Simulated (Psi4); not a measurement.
# SO (SMILES O=S) at USCS(N)-MP2/jun-cc-pV(D+d)Z

What is the energy change on altering one bond length of SO at USCS(N)-MP2/jun-cc-pV(D+d)Z? 

Program for the calculation: Psi4 1.11.

### 1 The system as given

The species is SO (2 atoms), meant as a triplet with charge 0. As SMILES, `O=S`. The bond length is the measured one.

Bond lengths: O1–S2 1.481 Å.

### 2 A single-point energy at USCS(N)-MP2/jun-cc-pV(D+d)Z

The input, calc.py:

```python
import psi4

psi4.set_memory('1600 MB')
psi4.set_num_threads(1)
psi4.core.set_output_file('psi4.out', False)

molecule = psi4.geometry("""
0 3
O      0.000000     0.000000     0.000000
S      0.000000     0.000000     1.481087
""")

psi4.set_options({
    'reference': 'uhf',
    'scf_type': 'direct',
    'freeze_core': True,
})

e_tot, wfn = psi4.energy('scs(n)-mp2/jun-cc-pV(D+d)Z', molecule=molecule, return_wfn=True)
print('E =', round(e_tot, 9))
```

Command:

```sh
$ python calc.py
```

psi4.out:

```text
[...]
  Running in c2v symmetry.
[...]
  Nuclear repulsion =   45.733088580049660
[...]
  Multiplicity = 3
[...]
  Nalpha       = 13
  Nbeta        = 11
[...]
    Number of basis functions: 45
[...]
   @DF-UHF iter   1:  -472.29271040392678   -4.87346e-01   1.40943e-02 DIIS/ADIIS
[...]
   @UHF iter  25:  -472.36501750194856   -6.25278e-13   4.90600e-09 DIIS
[...]
   @S^2 Observed:                2.046013859E+00
[...]
    Orbital Energies [Eh]
    ---------------------
    Alpha Occupied:
       1A1   -92.068535     2A1   -20.663682     3A1    -9.066132
       1B2    -6.753540     1B1    -6.753540     4A1    -6.742678
       5A1    -1.473688     6A1    -0.955874     2B1    -0.685536
       2B2    -0.685536     7A1    -0.647268     3B2    -0.427816
       3B1    -0.427816
    Alpha Virtual:
       8A1     0.070928     9A1     0.096103     4B2     0.104173
       4B1     0.104173    10A1     0.211046     5B1     0.244646
       5B2     0.244646    11A1     0.247695    12A1     0.408881
       1A2     0.657924    13A1     0.657924     6B2     0.713947
[...]
  @UHF Final Energy:  -472.36501750194856
   => Energetics <=
    Nuclear Repulsion Energy =             45.7330885800496603
    One-Electron Energy =                -743.1782792225028516
    Two-Electron Energy =                 225.0801731405046553
    Total Energy =                       -472.3650175019485573
  UHF NO Occupations:
  HONO-2 :    2 B1 1.9915282
  HONO-1 :    3 B1 1.0000000
[...]
 Multipole Moments:
 ------------------------------------------------------------------------------------
     Multipole            Electronic (a.u.)      Nuclear  (a.u.)        Total (a.u.)
 ------------------------------------------------------------------------------------
 L = 1.  Multiply by 2.5417464519 to convert [e a0] to [Debye]
 Dipole X            :          0.0000000            0.0000000            0.0000000
 Dipole Y            :          0.0000000            0.0000000            0.0000000
 Dipole Z            :          0.8187389            0.0082894            0.8270283
 Magnitude           :                                                    0.8270283
[...]
	SCS-MP2 Total Energy (a.u.)        :  -472.64637832140755
	SOS-MP2 Total Energy (a.u.)        :  -472.61736951845666
	SCSN-MP2 Total Energy (a.u.)       :  -472.51818398152926
[...]
	SOS-PI-MP2 Total Energy (a.u.)     :  -472.65942818787471
[...]
	MP2 Total Energy (a.u.)            :  -472.66233725789135
[...]
```

Standard output:

```text
E = -472.518183982
```

Run time: 4.8 s. Hardware: 1 thread of Intel Xeon 6975P-C (Granite Rapids), shared host; peak memory 0.24 GiB.

### 3 The distorted shape at the same level

The input, os.xyz:

```xyz
2
OS
O      0.010453     0.058184     0.003879
S      0.006055    -0.007446     1.457624
```

The input, run.py:

```python
import psi4

psi4.set_memory('1600 MB')
psi4.set_num_threads(1)
psi4.set_output_file('run.log', False)

with open('os.xyz') as f:
    atoms = ''.join(f.readlines()[2:])
mol = psi4.geometry('0 3\n' + atoms + '')

options = {'reference': 'uhf', 'scf_type': 'direct', 'freeze_core': True}
psi4.set_options(options)

energy_value, wavefunction = psi4.energy('scs(n)-mp2/jun-cc-pV(D+d)Z', molecule=mol, return_wfn=True)
print(f'scs(n)-mp2/jun-cc-pV(D+d)Z energy: {energy_value:.10f} Eh')
for k, v in sorted(psi4.core.scalar_variables().items()):
    print(f'{k:45s} {v:18.10f}')
```

Command:

```sh
$ python run.py
```

run.log:

```text
[...]
  Running in c2v symmetry.
[...]
  Nuclear repulsion =   46.545614118645211
[...]
  Multiplicity = 3
[...]
  Nalpha       = 13
  Nbeta        = 11
[...]
    Number of basis functions: 45
[...]
   @DF-UHF iter   1:  -472.29556121739978   -4.28958e-01   1.39603e-02 ADIIS/DIIS
[...]
   @UHF iter  25:  -472.36566426454988   -4.54747e-13   3.71458e-09 DIIS
[...]
   @S^2 Observed:                2.043451867E+00
[...]
    Orbital Energies [Eh]
    ---------------------
    Alpha Occupied:
       1A1   -92.066033     2A1   -20.658101     3A1    -9.064481
       1B1    -6.751800     1B2    -6.751800     4A1    -6.741325
       5A1    -1.484408     6A1    -0.951812     2B2    -0.689932
       2B1    -0.689932     7A1    -0.651472     3B1    -0.422385
       3B2    -0.422385
    Alpha Virtual:
       8A1     0.072314     9A1     0.095773     4B1     0.104107
       4B2     0.104107    10A1     0.211585     5B2     0.244957
       5B1     0.244957    11A1     0.254485    12A1     0.410157
       1A2     0.657774    13A1     0.657774     6B1     0.716452
[...]
  @UHF Final Energy:  -472.36566426454988
   => Energetics <=
    Nuclear Repulsion Energy =             46.5456141186452115
    One-Electron Energy =                -744.7893581280159196
    Two-Electron Energy =                 225.8780797448208659
    Total Energy =                       -472.3656642645498778
  UHF NO Occupations:
  HONO-2 :    2 B2 1.9920690
  HONO-1 :    3 B2 1.0000000
[...]
 Multipole Moments:
 ------------------------------------------------------------------------------------
     Multipole            Electronic (a.u.)      Nuclear  (a.u.)        Total (a.u.)
 ------------------------------------------------------------------------------------
 L = 1.  Multiply by 2.5417464519 to convert [e a0] to [Debye]
 Dipole X            :          0.0000000            0.0000000            0.0000000
 Dipole Y            :          0.0000000            0.0000000            0.0000000
 Dipole Z            :          0.7943110            0.0081447            0.8024557
 Magnitude           :                                                    0.8024557
[...]
	SCS-MP2 Total Energy (a.u.)        :  -472.64450765747813
	SOS-MP2 Total Energy (a.u.)        :  -472.63680112656073
	SCSN-MP2 Total Energy (a.u.)       :  -472.51647802713381
[...]
	SOS-PI-MP2 Total Energy (a.u.)     :  -472.65765780825387
[...]
	MP2 Total Energy (a.u.)            :  -472.65992071931305
[...]
```

Standard output:

```text
scs(n)-mp2/jun-cc-pV(D+d)Z energy: -472.5164780271 Eh
CURRENT CORRELATION ENERGY                         -0.1508137626
CURRENT ENERGY                                   -472.5164780271
CURRENT REFERENCE ENERGY                         -472.3656642645
DD SOLVATION ENERGY                                 0.0000000000
HF KINETIC ENERGY                                 472.3981731163
HF POTENTIAL ENERGY                              -944.7638373808
HF TOTAL ENERGY                                  -472.3656642645
HF VIRIAL RATIO                                     1.9999311834
MP2 CORRELATION ENERGY                             -0.2942564548
MP2 DOUBLES ENERGY                                 -0.2942564548
MP2 OPPOSITE-SPIN CORRELATION ENERGY               -0.2085668169
MP2 SAME-SPIN CORRELATION ENERGY                   -0.0856896378
MP2 SINGLES ENERGY                                  0.0000000000
MP2 TOTAL ENERGY                                 -472.6599207193
NUCLEAR REPULSION ENERGY                           46.5456141186
ONE-ELECTRON ENERGY                              -744.7893581280
PCM POLARIZATION ENERGY                             0.0000000000
PE ENERGY                                           0.0000000000
SCF ITERATION ENERGY                             -472.3656642645
SCF ITERATIONS                                     25.0000000000
SCF TOTAL ENERGY                                 -472.3656642645
SCS(N)-MP2 CORRELATION ENERGY                      -0.1508137626
SCS(N)-MP2 TOTAL ENERGY                          -472.5164780271
SCS-MP2 CORRELATION ENERGY                         -0.2788433929
SCS-MP2 TOTAL ENERGY                             -472.6445076575
SCS-MP2-VDW CORRELATION ENERGY                     -0.3098103446
SCS-MP2-VDW TOTAL ENERGY                         -472.6754746091
SOS-MP2 CORRELATION ENERGY                         -0.2711368620
SOS-MP2 TOTAL ENERGY                             -472.6368011266
SOS-PI-MP2 CORRELATION ENERGY                      -0.2919935437
SOS-PI-MP2 TOTAL ENERGY                          -472.6576578083
TWO-ELECTRON ENERGY                               225.8780797448
```

It took 5.4 s on 1 thread of Intel Xeon 6975P-C (Granite Rapids), shared host; peak memory 0.25 GiB.

### 4 Outcome

Level: USCS(N)-MP2/jun-cc-pV(D+d)Z, 6 core orbitals frozen.

| quantity | value |
| --- | --- |
| first shape: total energy | -472.51818 Eh |
| first shape: HOMO energy (Hartree–Fock orbitals) (highest over α and β) | -11.64 eV |
| first shape: LUMO energy (Hartree–Fock orbitals) (lowest over α and β) | 0.73 eV |
| first shape: correlation energy (6 core orbitals frozen) | -153.2 mEh |
| first shape: ⟨S²⟩ of the reference determinant | 2.046 |
| distorted shape: total energy | -472.51648 Eh |
| distorted shape: HOMO energy (Hartree–Fock orbitals) (highest over α and β) | -11.49 eV |
| distorted shape: LUMO energy (Hartree–Fock orbitals) (lowest over α and β) | 0.83 eV |
| distorted shape: correlation energy (6 core orbitals frozen) | -150.8 mEh |
| distorted shape: ⟨S²⟩ of the reference determinant | 2.043 |
| energy change with the O1–S2 bond shortened from 1.481 to 1.455 Å | 0.046 eV |

What this shows: With the O1–S2 bond shortened from 1.481 to 1.455 Å the energy rises by 0.05 eV (1.1 kcal/mol). The first shape isn't relaxed at this level, so the change isn't measured from a minimum.
